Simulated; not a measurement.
Born–Oppenheimer molecular dynamics of BH6N (8 atoms, charge 0, multiplicity 1). It starts at the highest image of a converged band. Of that band: Neighbouring images differ by up to 1.2 eV, so the band resolves the path poorly. A vibrational analysis at the climbing image gives one clearly imaginary mode, 1290i cm⁻¹: a first-order saddle point.

All numbers below come from RKS PBE0-D4/def2-SVP.

- ensemble: NVE (velocity Verlet)
- time step: 0.5 fs
- steps asked: 200
- starting velocities drawn for: 100 K
- seed: 8909

Frames 0.5 fs apart, positions in Å, forces in eV/Å.

Velocities at 50.0 fs (Å/ps):

```
B -8.10 3.69 4.94
H 55.48 -40.64 -44.91
H -6.53 22.09 0.01
H 18.85 16.23 4.97
H 68.78 -68.08 -63.37
N -1.13 -0.33 1.98
H -12.12 14.78 -0.56
H -21.88 20.58 23.39
```

```xyz
8
Properties=species:S:1:pos:R:3:forces:R:3 time_fs=50.0 energy_less_start_eV=-1.192 T=1637
B -0.382 -0.336 0.137 -0.68 -2.00 0.83
H 2.717 -2.685 -2.561 -0.40 -0.06 0.17
H -1.052 -0.758 -0.758 -0.06 0.29 -0.59
H -0.047 -1.173 0.936 0.40 -0.06 0.17
H 3.403 -2.573 -2.840 0.40 0.07 -0.16
N -0.200 0.983 0.408 0.24 0.52 -0.89
H -0.412 1.577 -0.379 0.08 0.82 0.31
H 0.468 1.292 1.093 0.03 0.43 0.17
8
Properties=species:S:1:pos:R:3:forces:R:3 time_fs=50.5 energy_less_start_eV=-1.213 T=1663
B -0.386 -0.335 0.140 -0.59 -1.97 0.82
H 2.744 -2.705 -2.583 -0.11 -0.01 0.05
H -1.055 -0.747 -0.759 -0.08 0.24 -0.59
H -0.037 -1.165 0.939 0.35 -0.10 0.15
H 3.438 -2.607 -2.872 0.10 0.01 -0.04
N -0.201 0.982 0.409 0.28 0.89 -0.97
H -0.418 1.585 -0.379 0.13 0.61 0.55
H 0.457 1.303 1.105 -0.09 0.33 0.03
8
Properties=species:S:1:pos:R:3:forces:R:3 time_fs=51.0 energy_less_start_eV=-1.230 T=1685
B -0.390 -0.334 0.143 -0.51 -1.92 0.80
H 2.771 -2.726 -2.605 0.20 0.03 -0.09
H -1.059 -0.735 -0.761 -0.08 0.19 -0.56
H -0.026 -1.157 0.942 0.29 -0.13 0.13
H 3.473 -2.641 -2.904 -0.21 -0.02 0.09
N -0.201 0.983 0.410 0.33 1.24 -1.00
H -0.424 1.595 -0.378 0.18 0.41 0.76
H 0.445 1.314 1.117 -0.21 0.22 -0.13
8
Properties=species:S:1:pos:R:3:forces:R:3 time_fs=51.5 energy_less_start_eV=-1.243 T=1702
B -0.394 -0.333 0.146 -0.42 -1.85 0.77
H 2.799 -2.746 -2.627 0.47 0.05 -0.20
H -1.063 -0.723 -0.765 -0.07 0.14 -0.51
H -0.015 -1.150 0.945 0.23 -0.15 0.10
H 3.507 -2.675 -2.935 -0.48 -0.05 0.21
N -0.202 0.983 0.410 0.38 1.54 -0.99
H -0.429 1.606 -0.375 0.21 0.22 0.92
H 0.434 1.326 1.128 -0.32 0.09 -0.28
8
Properties=species:S:1:pos:R:3:forces:R:3 time_fs=52.0 energy_less_start_eV=-1.255 T=1718
B -0.399 -0.332 0.149 -0.34 -1.76 0.71
H 2.827 -2.766 -2.650 0.67 0.06 -0.29
H -1.067 -0.710 -0.769 -0.05 0.10 -0.45
H -0.003 -1.143 0.949 0.16 -0.17 0.06
H 3.541 -2.709 -2.967 -0.67 -0.05 0.30
N -0.202 0.983 0.411 0.43 1.78 -0.93
H -0.434 1.617 -0.369 0.22 0.07 1.01
H 0.421 1.339 1.139 -0.41 -0.02 -0.41
8
Properties=species:S:1:pos:R:3:forces:R:3 time_fs=52.5 energy_less_start_eV=-1.268 T=1736
B -0.403 -0.333 0.152 -0.27 -1.64 0.65
H 2.857 -2.786 -2.674 0.76 0.05 -0.34
H -1.071 -0.697 -0.775 -0.01 0.06 -0.36
H 0.010 -1.136 0.953 0.08 -0.18 0.02
H 3.573 -2.743 -2.997 -0.76 -0.05 0.34
N -0.202 0.984 0.411 0.45 1.93 -0.84
H -0.438 1.629 -0.361 0.21 -0.04 1.03
H 0.408 1.351 1.149 -0.46 -0.13 -0.51
8
Properties=species:S:1:pos:R:3:forces:R:3 time_fs=53.0 energy_less_start_eV=-1.285 T=1757
B -0.408 -0.333 0.155 -0.20 -1.50 0.57
H 2.889 -2.806 -2.698 0.75 0.03 -0.35
H -1.075 -0.684 -0.782 0.03 0.03 -0.26
H 0.022 -1.130 0.956 0.01 -0.19 -0.03
H 3.603 -2.778 -3.027 -0.76 -0.03 0.35
N -0.203 0.985 0.411 0.46 1.99 -0.72
H -0.442 1.640 -0.351 0.17 -0.10 0.98
H 0.394 1.363 1.158 -0.47 -0.23 -0.55
8
Properties=species:S:1:pos:R:3:forces:R:3 time_fs=53.5 energy_less_start_eV=-1.304 T=1781
B -0.412 -0.334 0.159 -0.13 -1.33 0.49
H 2.923 -2.826 -2.723 0.64 0.01 -0.30
H -1.079 -0.670 -0.789 0.08 -0.01 -0.14
H 0.035 -1.124 0.960 -0.07 -0.19 -0.07
H 3.631 -2.812 -3.056 -0.65 -0.01 0.30
N -0.203 0.987 0.411 0.44 1.95 -0.58
H -0.445 1.651 -0.338 0.12 -0.12 0.86
H 0.378 1.374 1.165 -0.44 -0.30 -0.55
8
Properties=species:S:1:pos:R:3:forces:R:3 time_fs=54.0 energy_less_start_eV=-1.322 T=1804
B -0.417 -0.335 0.163 -0.06 -1.13 0.39
H 2.959 -2.846 -2.749 0.44 0.00 -0.21
H -1.082 -0.657 -0.797 0.13 -0.05 -0.03
H 0.047 -1.118 0.964 -0.15 -0.19 -0.12
H 3.658 -2.846 -3.084 -0.44 0.00 0.21
N -0.203 0.989 0.411 0.40 1.81 -0.44
H -0.448 1.662 -0.323 0.04 -0.09 0.68
H 0.361 1.385 1.171 -0.37 -0.35 -0.49
8
Properties=species:S:1:pos:R:3:forces:R:3 time_fs=54.5 energy_less_start_eV=-1.335 T=1820
B -0.422 -0.336 0.166 0.01 -0.91 0.30
H 2.995 -2.866 -2.776 0.17 0.00 -0.08
H -1.086 -0.644 -0.804 0.18 -0.09 0.09
H 0.059 -1.113 0.967 -0.22 -0.19 -0.16
H 3.683 -2.881 -3.112 -0.17 0.00 0.08
N -0.203 0.991 0.411 0.35 1.58 -0.30
H -0.451 1.673 -0.307 -0.05 -0.02 0.46
H 0.344 1.395 1.176 -0.26 -0.38 -0.38
8
Properties=species:S:1:pos:R:3:forces:R:3 time_fs=55.0 energy_less_start_eV=-1.338 T=1824
B -0.426 -0.338 0.170 0.08 -0.67 0.20
H 3.032 -2.886 -2.802 -0.14 0.01 0.07
H -1.089 -0.631 -0.812 0.23 -0.13 0.20
H 0.071 -1.109 0.970 -0.30 -0.19 -0.20
H 3.709 -2.915 -3.139 0.14 -0.01 -0.07
N -0.203 0.993 0.411 0.28 1.29 -0.17
H -0.454 1.683 -0.289 -0.15 0.08 0.20
H 0.326 1.404 1.180 -0.13 -0.38 -0.23
8
Properties=species:S:1:pos:R:3:forces:R:3 time_fs=55.5 energy_less_start_eV=-1.331 T=1816
B -0.431 -0.339 0.174 0.15 -0.41 0.10
H 3.068 -2.906 -2.829 -0.42 0.03 0.22
H -1.091 -0.619 -0.819 0.26 -0.17 0.31
H 0.082 -1.105 0.972 -0.36 -0.19 -0.23
H 3.734 -2.950 -3.167 0.42 -0.03 -0.21
N -0.203 0.996 0.410 0.19 0.96 -0.07
H -0.457 1.694 -0.272 -0.26 0.19 -0.06
H 0.307 1.412 1.184 0.02 -0.37 -0.05
```

Of the whole run (100 fs, mean temperature of the second half 1666 K): The conserved energy stayed within 0.081 meV per atom of its start (net change -0.015 meV per atom), so the integration is sound. The system heated up, since it started high on the potential surface and ran downhill. A run of 0.1 ps of so small a system gives no equilibrium averages. The orbitals stay closed-shell, which can raise the energy where a bond breaks towards radicals; this wasn't checked here.

The run took 2.7 min on 1 thread of Arm Neoverse V2, with other jobs on the host, peak memory 0.1 GiB.
